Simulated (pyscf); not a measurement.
Elementary routes open to Cl–Sn:–Cl [singlet] + H₂S in the gas phase (singlet surface):
A. S=Sn(Cl)–Cl + H₂ (H–S, H–S broken; S–Sn, H–H formed)
B. HS–SnH(Cl)–Cl (H–S broken; S–Sn, H–Sn formed)

Structures and frequencies: ωB97X-D3(BJ)/def2-SVP in PySCF.

Problem. Rank the routes by free-energy barrier at 1200 K, lowest first, for ωB97M-D3(BJ)/def2-TZVP energies (ideal gas, 1 atm, RRHO with modes under 100 cm⁻¹ raised to 100, one conformer, R ln 2 for chiral ones without a mode under 150 cm⁻¹).

Solution. B (82.0 kcal/mol), A (96.2 kcal/mol)

Route B is the fastest of these, ahead of the next by 14.2 kcal/mol. The most stable products are those of B (ΔG = +35.5 kcal/mol), so kinetics and thermodynamics agree. At 298 K B is still the fastest. A: On the reactant side the descent ends in an adduct with a S–Sn contact, 14.3 kcal/mol under the separated species and 71.8 kcal/mol under the saddle at ωB97X-D3(BJ)/def2-TZVP. B: On the reactant side the descent ends in an adduct with a S–Sn contact (not fully relaxed), 14.3 kcal/mol under the separated species and 53.7 kcal/mol under the saddle at ωB97X-D3(BJ)/def2-TZVP. Under all of these lies the exit to HCl + HS–Sn:–Cl [singlet] (highest point, the separated products, at +8.4 kcal/mol at ωB97M-D3(BJ)/def2-TZVP). Only these routes are compared; each barrier is that of the saddle found, and lower ones may exist. Elements past Kr carry the def2 core potentials, without spin-orbit coupling.
